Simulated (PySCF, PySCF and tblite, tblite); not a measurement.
# 2-methylpyrrolidine (C₅H₁₁N): a scan of pseudorotation, part 3 of 4

PySCF and tblite. Atoms count from 0. The steps go on from the part before.

## Step 14: Couplings, coordinate held at 0: B3LYP/6-31G*+pcJ-1

Job settings and geometry (Å):

```
{"job": {"kind": "j", "xc": "B3LYP", "basis": {"default": "6-31G*", "H": "pcJ-1"}, "nuclei": ["H"], "every": 4, "pop": false}, "charge": 0, "multiplicity": 1}
C      1.923473     0.040064     0.549736
C      0.764816     0.161457    -0.439054
C     -0.129842    -1.092236    -0.435952
C     -1.549368    -0.530921    -0.479419
C     -1.402191     0.751388     0.331199
N     -0.136180     1.278399    -0.145933
H      2.531769     0.942505     0.535395
H      1.546435    -0.111303     1.560341
H      2.556530    -0.804174     0.286126
H      1.179951     0.331323    -1.442430
H      0.085559    -1.753941    -1.272335
H      0.021313    -1.649561     0.490404
H     -1.823855    -0.281807    -1.503962
H     -2.289579    -1.212462    -0.065335
H     -1.401724     0.519018     1.409749
H     -2.197588     1.474181     0.136154
H      0.277523     1.944466     0.495112
```

The program printed:

```text
coarse grid: 13312 points
cycle   1  E = -251.8951789603  dE =  6.004e-01  |g| = 4.886e-01  |ddm| = 3.290e+00
cycle   2  E = -251.8652627968  dE =  2.992e-02  |g| = 6.090e-01  |ddm| = 1.136e+00
cycle   3  E = -251.9594109290  dE = -9.415e-02  |g| = 5.928e-02  |ddm| = 6.487e-01
cycle   4  E = -251.9600312830  dE = -6.204e-04  |g| = 2.506e-02  |ddm| = 7.059e-02
cycle   5  E = -251.9601684046  dE = -1.371e-04  |g| = 6.569e-03  |ddm| = 2.615e-02
cycle   6  E = -251.9601777201  dE = -9.316e-06  |g| = 1.412e-03  |ddm| = 7.292e-03
final grid: 126128 points
cycle   7  E = -251.9135249315  dE = -4.243e-05  |g| = 8.120e-03  |ddm| = 2.577e-02
cycle   8  E = -251.9135142886  dE =  1.064e-05  |g| = 1.038e-02  |ddm| = 1.727e-02
cycle   9  E = -251.9135422455  dE = -2.796e-05  |g| = 4.542e-04  |ddm| = 1.008e-02
cycle  10  E = -251.9135422835  dE = -3.799e-08  |g| = 2.015e-04  |ddm| = 5.888e-04
cycle  11  E = -251.9135422928  dE = -9.248e-09  |g| = 4.798e-05  |ddm| = 1.934e-04
cycle  12  E = -251.9135422933  dE = -4.911e-10  |g| = 1.433e-05  |ddm| = 5.266e-05
converged SCF energy = -251.9135422933

Indirect spin-spin couplings (Hz)
  i      j    bonds     total        FC       PSO       DSO        SD
  6 H    7 H    2    -12.228   -11.777     2.043    -2.494         -
  6 H    8 H    2    -14.228   -13.751     2.116    -2.592         -
  6 H    9 H    3      4.234     4.270     0.202    -0.238         -
  6 H   10 H    4     -0.889    -0.417     1.091    -1.563         -
  6 H   11 H    4      0.241     0.706     1.067    -1.531         -
  6 H   12 H    5     -0.351     0.014     0.900    -1.265         -
  7 H    8 H    2    -13.807   -13.340     2.027    -2.493         -
  7 H    9 H    3     12.309    13.208     1.848    -2.747         -
  7 H   10 H    4     -0.479    -0.072     0.914    -1.321         -
  7 H   12 H    5     -0.214     0.185     0.958    -1.357         -
  7 H   13 H    5     -0.220    -0.040     0.401    -0.581         -
  7 H   14 H    5      0.355    -0.000    -0.980     1.335         -
  7 H   15 H    5     -0.339     0.004     0.737    -1.080         -
  8 H    9 H    3      2.363     2.397     0.264    -0.298         -
  8 H   10 H    4     -0.181    -0.222    -0.131     0.172         -
  8 H   12 H    5     -0.338    -0.011     0.832    -1.158         -
  8 H   13 H    5     -0.154     0.143     0.757    -1.055         -
  8 H   14 H    5     -0.286     0.006     0.634    -0.926         -
  8 H   15 H    5      0.268     0.732     1.094    -1.558         -
  8 H   16 H    4     -0.957    -0.448     1.163    -1.671         -
  9 H   10 H    3      8.232     7.992    -0.305     0.546         -
  9 H   11 H    3      7.615     8.382     1.558    -2.326         -
  9 H   12 H    4     -0.159    -0.191    -0.138     0.170         -
  9 H   13 H    4     -1.275    -0.697     1.310    -1.888         -
  9 H   15 H    4     -1.253    -0.748     1.123    -1.628         -
  9 H   16 H    3      0.614     1.210     1.388    -1.984         -
 10 H   11 H    2    -12.751   -12.452     1.782    -2.081         -
 10 H   12 H    3      8.016     7.943    -0.021     0.095         -
 10 H   13 H    3      0.164     0.534     0.803    -1.174         -
 10 H   14 H    4     -1.020    -0.429     1.293    -1.883         -
 10 H   15 H    4      0.408     0.974     1.340    -1.906         -
 10 H   16 H    4     -1.035    -0.303     1.669    -2.402         -
 11 H   12 H    3     12.696    13.570     1.768    -2.642         -
 11 H   13 H    3      7.600     7.511    -0.057     0.146         -
 11 H   15 H    4     -0.983    -0.389     1.266    -1.860         -
 11 H   16 H    4     -0.432     0.061     0.987    -1.479         -
 12 H   13 H    2    -11.969   -11.572     1.929    -2.326         -
 12 H   14 H    3     11.420    12.331     1.802    -2.713         -
 12 H   15 H    3      6.673     6.634     0.025     0.013         -
 12 H   16 H    4     -1.150    -0.426     1.606    -2.330         -
 13 H   14 H    3      4.781     4.727     0.032     0.022         -
 13 H   15 H    3      0.207     0.542     0.746    -1.081         -
 13 H   16 H    4      1.305     1.974     1.584    -2.253         -
 14 H   15 H    2     -7.676    -7.310     1.726    -2.092         -
 14 H   16 H    3      6.398     6.401     0.159    -0.161         -
 15 H   16 H    3     -0.451    -0.090     0.948    -1.310         -
```

Run time: 27 s. Hardware: 1 thread of Intel Xeon Platinum 8488C, shared host; peak memory 0.9 GiB.

In short: HOMO -5.60 eV, LUMO 1.25 eV; dipole 0.92 D.

## Step 15: Couplings, coordinate held at 72: B3LYP/6-31G*+pcJ-1

Job settings and geometry (Å):

```
{"job": {"kind": "j", "xc": "B3LYP", "basis": {"default": "6-31G*", "H": "pcJ-1"}, "nuclei": ["H"], "every": 4, "pop": false}, "charge": 0, "multiplicity": 1}
C      1.631541    -0.056683     0.797178
C      0.845738     0.163578    -0.501879
C     -0.092495    -1.009127    -0.808088
C     -1.417094    -0.635706    -0.123107
C     -1.267860     0.848690     0.247824
N     -0.077515     1.283616    -0.464072
H      2.221442     0.826365     1.037826
H      0.957192    -0.260762     1.625622
H      2.309243    -0.899758     0.686449
H      1.559447     0.331167    -1.316953
H     -0.235672    -1.085506    -1.884818
H      0.308070    -1.953394    -0.445465
H     -2.257905    -0.789313    -0.796396
H     -1.586668    -1.239779     0.767531
H     -1.184887     0.967098     1.339752
H     -2.119760     1.445870    -0.087193
H      0.334779     2.115829    -0.058036
```

The program printed:

```text
coarse grid: 13312 points
cycle   1  E = -251.8929703092  dE =  5.955e-01  |g| = 4.905e-01  |ddm| = 3.291e+00
cycle   2  E = -251.8605169808  dE =  3.245e-02  |g| = 6.186e-01  |ddm| = 1.133e+00
cycle   3  E = -251.9575618851  dE = -9.704e-02  |g| = 5.876e-02  |ddm| = 6.548e-01
cycle   4  E = -251.9581874372  dE = -6.256e-04  |g| = 2.315e-02  |ddm| = 6.927e-02
cycle   5  E = -251.9583019269  dE = -1.145e-04  |g| = 7.195e-03  |ddm| = 2.471e-02
cycle   6  E = -251.9583133284  dE = -1.140e-05  |g| = 1.446e-03  |ddm| = 7.608e-03
cycle   7  E = -251.9583138105  dE = -4.821e-07  |g| = 2.972e-04  |ddm| = 1.472e-03
final grid: 126128 points
cycle   8  E = -251.9122225830  dE = -5.194e-05  |g| = 7.257e-03  |ddm| = 3.351e-02
cycle   9  E = -251.9122141509  dE =  8.432e-06  |g| = 9.287e-03  |ddm| = 1.555e-02
cycle  10  E = -251.9122363942  dE = -2.224e-05  |g| = 5.281e-04  |ddm| = 9.179e-03
cycle  11  E = -251.9122364465  dE = -5.231e-08  |g| = 2.102e-04  |ddm| = 6.695e-04
cycle  12  E = -251.9122364558  dE = -9.371e-09  |g| = 6.298e-05  |ddm| = 2.086e-04
cycle  13  E = -251.9122364567  dE = -8.584e-10  |g| = 1.491e-05  |ddm| = 6.934e-05
converged SCF energy = -251.9122364567

Indirect spin-spin couplings (Hz)
  i      j    bonds     total        FC       PSO       DSO        SD
  6 H    7 H    2    -12.781   -12.366     1.978    -2.393         -
  6 H    8 H    2    -14.051   -13.600     2.098    -2.548         -
  6 H    9 H    3      3.595     3.659     0.267    -0.330         -
  6 H   10 H    4      1.450     1.960     1.254    -1.765         -
  6 H   11 H    4      0.556     1.031     1.085    -1.560         -
  6 H   12 H    5     -0.552    -0.087     1.122    -1.588         -
  6 H   13 H    5     -0.250     0.074     0.726    -1.051         -
  7 H    8 H    2    -13.596   -13.169     1.989    -2.415         -
  7 H    9 H    3     13.274    14.183     1.812    -2.720         -
  7 H   10 H    4     -0.716    -0.174     1.216    -1.758         -
  7 H   12 H    5     -0.377    -0.010     0.837    -1.204         -
  7 H   13 H    5      0.516     0.114    -1.050     1.452         -
  7 H   14 H    5      0.616    -0.018    -1.628     2.261         -
  7 H   15 H    5     -0.449    -0.085     0.787    -1.151         -
  7 H   16 H    4     -0.337    -0.215     0.146    -0.268         -
  8 H    9 H    3      2.824     2.837     0.202    -0.215         -
  8 H   10 H    4     -0.462    -0.137     0.733    -1.058         -
  8 H   11 H    4      0.554     0.125    -0.979     1.408         -
  8 H   12 H    5     -0.232     0.170     0.982    -1.384         -
  8 H   13 H    5     -0.155    -0.013     0.287    -0.429         -
  8 H   14 H    5     -0.458    -0.148     0.696    -1.006         -
  8 H   15 H    5     -0.546    -0.040     1.166    -1.672         -
  8 H   16 H    4     -0.983    -0.471     1.153    -1.665         -
  9 H   10 H    3      7.896     7.686    -0.293     0.503         -
  9 H   11 H    3      0.072     0.440     0.821    -1.188         -
  9 H   12 H    4     -0.560    -0.079     1.085    -1.566         -
  9 H   13 H    4     -1.156    -0.530     1.374    -2.000         -
  9 H   14 H    4     -1.038    -0.373     1.390    -2.055         -
  9 H   15 H    4     -1.265    -0.702     1.311    -1.875         -
  9 H   16 H    3     -0.152     0.103     0.779    -1.034         -
 10 H   11 H    2    -12.663   -12.336     1.830    -2.157         -
 10 H   12 H    3     13.718    13.489    -0.328     0.557         -
 10 H   13 H    3      7.980     8.742     1.550    -2.311         -
 10 H   14 H    4     -0.970    -0.337     1.435    -2.067         -
 10 H   15 H    4     -0.634    -0.293     0.669    -1.010         -
 10 H   16 H    4     -1.188    -0.485     1.553    -2.256         -
 11 H   12 H    3      1.721     2.264     1.124    -1.667         -
 11 H   13 H    3     11.485    11.292    -0.271     0.464         -
 11 H   14 H    4     -0.784    -0.404     0.767    -1.146         -
 11 H   15 H    4     -1.055    -0.439     1.411    -2.027         -
 11 H   16 H    4      1.369     2.075     1.624    -2.330         -
 12 H   13 H    2    -13.396   -13.056     1.885    -2.225         -
 12 H   14 H    3      6.833     7.561     1.452    -2.180         -
 12 H   15 H    3     11.428    11.244    -0.252     0.437         -
 12 H   16 H    4     -1.366    -0.659     1.603    -2.309         -
 13 H   14 H    3     11.875    11.627    -0.414     0.662         -
 13 H   15 H    3      2.421     3.011     1.200    -1.790         -
 14 H   15 H    2     -8.470    -8.132     1.697    -2.035         -
 14 H   16 H    3      6.071     6.015     0.130    -0.074         -
 15 H   16 H    3     -0.545    -0.174     0.971    -1.342         -
```

Run time: 27 s. Hardware: 1 thread of Intel Xeon Platinum 8488C, shared host; peak memory 0.91 GiB.

Key values: HOMO -5.68 eV, LUMO 1.09 eV; dipole 0.84 D.

## Step 16: Couplings, coordinate held at 144.1: B3LYP/6-31G*+pcJ-1

Job settings and geometry (Å):

```
{"job": {"kind": "j", "xc": "B3LYP", "basis": {"default": "6-31G*", "H": "pcJ-1"}, "nuclei": ["H"], "every": 4, "pop": false}, "charge": 0, "multiplicity": 1}
C      1.754154    -0.175309     0.709778
C      0.832483     0.203943    -0.450539
C     -0.145373    -0.928629    -0.798210
C     -1.366453    -0.614606     0.061541
C     -1.403956     0.914155    -0.007579
N     -0.017626     1.356901    -0.142776
H      2.396851     0.664545     0.967468
H      1.172854    -0.451185     1.587733
H      2.385259    -1.017304     0.434468
H      1.455027     0.460515    -1.318341
H     -0.415723    -0.873687    -1.852809
H      0.280013    -1.909260    -0.595057
H     -2.279126    -1.071767    -0.315331
H     -1.208524    -0.950576     1.088039
H     -1.892156     1.368137     0.856322
H     -1.946698     1.227585    -0.908085
H      0.308351     1.819209     0.696861
```

The program printed:

```text
coarse grid: 13312 points
cycle   1  E = -251.8932136327  dE =  5.910e-01  |g| = 4.872e-01  |ddm| = 3.283e+00
cycle   2  E = -251.8650254700  dE =  2.819e-02  |g| = 6.021e-01  |ddm| = 1.125e+00
cycle   3  E = -251.9571462483  dE = -9.212e-02  |g| = 5.884e-02  |ddm| = 6.380e-01
cycle   4  E = -251.9577724685  dE = -6.262e-04  |g| = 2.312e-02  |ddm| = 6.899e-02
cycle   5  E = -251.9578857559  dE = -1.133e-04  |g| = 7.394e-03  |ddm| = 2.603e-02
cycle   6  E = -251.9578977857  dE = -1.203e-05  |g| = 1.416e-03  |ddm| = 8.256e-03
cycle   7  E = -251.9578982491  dE = -4.634e-07  |g| = 2.778e-04  |ddm| = 1.434e-03
final grid: 126128 points
cycle   8  E = -251.9124685250  dE = -5.327e-05  |g| = 7.531e-03  |ddm| = 3.140e-02
cycle   9  E = -251.9124603989  dE =  8.126e-06  |g| = 9.434e-03  |ddm| = 1.587e-02
cycle  10  E = -251.9124833896  dE = -2.299e-05  |g| = 5.869e-04  |ddm| = 9.311e-03
cycle  11  E = -251.9124834563  dE = -6.669e-08  |g| = 2.171e-04  |ddm| = 7.465e-04
cycle  12  E = -251.9124834664  dE = -1.010e-08  |g| = 6.578e-05  |ddm| = 2.299e-04
cycle  13  E = -251.9124834673  dE = -9.227e-10  |g| = 1.585e-05  |ddm| = 7.372e-05
converged SCF energy = -251.9124834673

Indirect spin-spin couplings (Hz)
  i      j    bonds     total        FC       PSO       DSO        SD
  6 H    7 H    2    -12.665   -12.235     2.007    -2.438         -
  6 H    8 H    2    -14.268   -13.799     2.097    -2.565         -
  6 H    9 H    3      4.224     4.275     0.238    -0.288         -
  6 H   10 H    4      1.101     1.613     1.237    -1.749         -
  6 H   11 H    4      0.349     0.824     1.083    -1.557         -
  6 H   12 H    5     -0.414     0.056     1.098    -1.567         -
  6 H   13 H    5     -0.309    -0.062     0.535    -0.782         -
  6 H   14 H    5     -0.257    -0.013     0.547    -0.791         -
  6 H   15 H    5     -0.311     0.100     0.998    -1.408         -
  7 H    8 H    2    -13.613   -13.162     1.988    -2.438         -
  7 H    9 H    3     13.103    14.004     1.838    -2.739         -
  7 H   10 H    4     -0.916    -0.368     1.210    -1.758         -
  7 H   12 H    5     -0.339    -0.048     0.665    -0.956         -
  7 H   13 H    5      0.698    -0.001    -1.739     2.437         -
  7 H   15 H    5     -0.361     0.066     0.960    -1.387         -
  8 H    9 H    3      2.549     2.569     0.233    -0.253         -
  8 H   10 H    4     -0.407    -0.076     0.723    -1.054         -
  8 H   11 H    4      0.581     0.134    -1.013     1.460         -
  8 H   14 H    5     -0.303     0.112     0.943    -1.358         -
  8 H   16 H    4     -0.876    -0.371     1.141    -1.647         -
  9 H   10 H    3      9.102     8.893    -0.317     0.526         -
  9 H   11 H    3      0.125     0.476     0.819    -1.171         -
  9 H   12 H    4     -0.833    -0.306     1.256    -1.783         -
  9 H   13 H    4     -1.113    -0.488     1.358    -1.983         -
  9 H   14 H    4     -1.107    -0.455     1.473    -2.125         -
  9 H   15 H    4     -0.640    -0.335     0.588    -0.892         -
  9 H   16 H    3      1.344     1.970     1.437    -2.063         -
 10 H   11 H    2    -12.603   -12.272     1.827    -2.158         -
 10 H   12 H    3      7.470     7.407     0.017     0.045         -
 10 H   13 H    3     13.201    14.089     1.795    -2.683         -
 10 H   14 H    4     -0.989    -0.366     1.303    -1.926         -
 10 H   16 H    4     -1.287    -0.553     1.712    -2.447         -
 11 H   12 H    3      0.235     0.580     0.736    -1.080         -
 11 H   13 H    3      7.339     7.275    -0.033     0.096         -
 11 H   14 H    4      0.534     1.102     1.316    -1.884         -
 11 H   15 H    4     -1.007    -0.429     1.280    -1.858         -
 11 H   16 H    4      0.575     1.208     1.375    -2.009         -
 12 H   13 H    2    -12.264   -11.929     1.872    -2.207         -
 12 H   14 H    3      0.080     0.469     0.825    -1.214         -
 12 H   15 H    3      6.294     6.174    -0.050     0.169         -
 12 H   16 H    4     -1.235    -0.534     1.526    -2.228         -
 13 H   14 H    3      8.519     8.448    -0.072     0.143         -
 13 H   15 H    3     12.026    12.905     1.742    -2.620         -
 13 H   16 H    4     -0.422    -0.223     0.204    -0.404         -
 14 H   15 H    2    -11.725   -11.344     1.745    -2.126         -
 14 H   16 H    3     10.124     9.848    -0.205     0.480         -
 15 H   16 H    3      7.328     8.240     1.966    -2.878         -
```

Run time: 26 s. Hardware: 1 thread of Intel Xeon Platinum 8488C, shared host; peak memory 0.9 GiB.

This run: HOMO -5.63 eV, LUMO 1.16 eV; dipole 1.14 D.

## Step 17: Couplings, coordinate held at 216: B3LYP/6-31G*+pcJ-1

Job settings and geometry (Å):

```
{"job": {"kind": "j", "xc": "B3LYP", "basis": {"default": "6-31G*", "H": "pcJ-1"}, "nuclei": ["H"], "every": 4, "pop": false}, "charge": 0, "multiplicity": 1}
C      2.044931    -0.083281     0.435767
C      0.752348     0.213746    -0.306126
C     -0.169621    -1.028165    -0.466670
C     -1.575516    -0.521054    -0.113183
C     -1.398896     1.007924    -0.073186
N     -0.035544     1.241481     0.368081
H      2.624818     0.829089     0.550181
H      1.832762    -0.484758     1.425579
H      2.638751    -0.809970    -0.113486
H      0.993669     0.610409    -1.300797
H     -0.125076    -1.410370    -1.485277
H      0.143563    -1.827228     0.205555
H     -2.326600    -0.824401    -0.839466
H     -1.882611    -0.886672     0.868098
H     -2.112956     1.509984     0.578997
H     -1.493814     1.419631    -1.082847
H      0.023717     1.096931     1.373549
```

The program printed:

```text
coarse grid: 13312 points
cycle   1  E = -251.8983720177  dE =  5.806e-01  |g| = 4.785e-01  |ddm| = 3.296e+00
cycle   2  E = -251.8762099528  dE =  2.216e-02  |g| = 5.733e-01  |ddm| = 1.102e+00
cycle   3  E = -251.9605503332  dE = -8.434e-02  |g| = 5.880e-02  |ddm| = 6.275e-01
cycle   4  E = -251.9611685569  dE = -6.182e-04  |g| = 2.414e-02  |ddm| = 7.278e-02
cycle   5  E = -251.9612931164  dE = -1.246e-04  |g| = 6.966e-03  |ddm| = 2.732e-02
cycle   6  E = -251.9613034767  dE = -1.036e-05  |g| = 1.552e-03  |ddm| = 7.579e-03
cycle   7  E = -251.9613040387  dE = -5.621e-07  |g| = 2.524e-04  |ddm| = 1.492e-03
final grid: 126128 points
cycle   8  E = -251.9150590771  dE = -5.147e-05  |g| = 7.220e-03  |ddm| = 3.031e-02
cycle   9  E = -251.9150523162  dE =  6.761e-06  |g| = 8.881e-03  |ddm| = 1.495e-02
cycle  10  E = -251.9150729328  dE = -2.062e-05  |g| = 4.265e-04  |ddm| = 8.561e-03
cycle  11  E = -251.9150729649  dE = -3.209e-08  |g| = 2.094e-04  |ddm| = 5.895e-04
cycle  12  E = -251.9150729752  dE = -1.026e-08  |g| = 3.814e-05  |ddm| = 1.967e-04
cycle  13  E = -251.9150729755  dE = -3.310e-10  |g| = 9.347e-06  |ddm| = 4.361e-05
converged SCF energy = -251.9150729755

Indirect spin-spin couplings (Hz)
  i      j    bonds     total        FC       PSO       DSO        SD
  6 H    7 H    2    -12.870   -12.406     2.049    -2.512         -
  6 H    8 H    2    -14.110   -13.595     2.146    -2.661         -
  6 H    9 H    3      3.397     3.449     0.211    -0.264         -
  6 H   10 H    4     -0.815    -0.349     1.100    -1.566         -
  6 H   11 H    4      0.203     0.659     1.086    -1.542         -
  6 H   12 H    5      0.236     0.652     1.008    -1.423         -
  6 H   13 H    5     -0.385    -0.048     0.776    -1.112         -
  6 H   14 H    5     -0.313     0.008     0.804    -1.126         -
  6 H   15 H    5     -0.303    -0.013     0.690    -0.980         -
  6 H   16 H    4     -0.155    -0.261    -0.215     0.322         -
  7 H    8 H    2    -13.835   -13.368     2.064    -2.532         -
  7 H    9 H    3     12.008    12.919     1.847    -2.757         -
  7 H   10 H    4     -0.557    -0.136     0.932    -1.353         -
  7 H   11 H    4      0.167    -0.322    -1.091     1.580         -
  7 H   12 H    5     -0.297     0.060     0.843    -1.200         -
  7 H   14 H    5     -0.354    -0.089     0.591    -0.855         -
  7 H   15 H    5     -0.157     0.279     1.001    -1.436         -
  7 H   16 H    4      0.231    -0.397    -1.374     2.002         -
  8 H    9 H    3      3.670     3.703     0.214    -0.247         -
  8 H   10 H    4     -0.255    -0.259    -0.061     0.065         -
  8 H   11 H    4      0.211    -0.000    -0.475     0.686         -
  8 H   13 H    5     -0.297    -0.011     0.679    -0.965         -
  8 H   15 H    5     -0.385    -0.046     0.815    -1.154         -
  8 H   16 H    4     -0.883    -0.375     1.146    -1.654         -
  9 H   10 H    3      9.803     9.483    -0.452     0.772         -
  9 H   11 H    3      6.929     7.663     1.491    -2.225         -
  9 H   12 H    4     -0.695    -0.383     0.655    -0.967         -
  9 H   13 H    4     -0.956    -0.338     1.408    -2.026         -
  9 H   14 H    4     -1.078    -0.449     1.294    -1.922         -
  9 H   16 H    3     12.729    13.806     2.252    -3.329         -
 10 H   11 H    2    -13.327   -13.039     1.801    -2.089         -
 10 H   12 H    3     11.157    11.007    -0.201     0.351         -
 10 H   13 H    3      7.706     8.473     1.526    -2.293         -
 10 H   14 H    4     -1.256    -0.639     1.344    -1.961         -
 10 H   15 H    4     -0.319    -0.260     0.072    -0.131         -
 10 H   16 H    4     -1.076    -0.360     1.523    -2.239         -
 11 H   12 H    3      2.036     2.617     1.153    -1.734         -
 11 H   13 H    3     13.529    13.306    -0.359     0.582         -
 11 H   15 H    4     -1.061    -0.446     1.381    -1.997         -
 11 H   16 H    4     -0.316    -0.209     0.085    -0.192         -
 12 H   13 H    2    -12.758   -12.412     1.909    -2.255         -
 12 H   14 H    3      0.117     0.503     0.842    -1.228         -
 12 H   15 H    3      6.885     6.768    -0.064     0.182         -
 12 H   16 H    4     -1.169    -0.491     1.394    -2.072         -
 13 H   14 H    3      7.869     7.786    -0.020     0.103         -
 13 H   15 H    3     11.315    12.205     1.740    -2.630         -
 14 H   15 H    2    -12.698   -12.280     1.767    -2.184         -
 14 H   16 H    3      5.977     5.900     0.086    -0.008         -
 15 H   16 H    3     14.477    15.602     2.343    -3.468         -
```

Wall time 26 s (1 thread of Intel Xeon Platinum 8488C, shared host); peak memory 0.91 GiB.

This run: HOMO -6.01 eV, LUMO 1.22 eV; dipole 1.10 D.

(Part 3 of 4 ends here.)
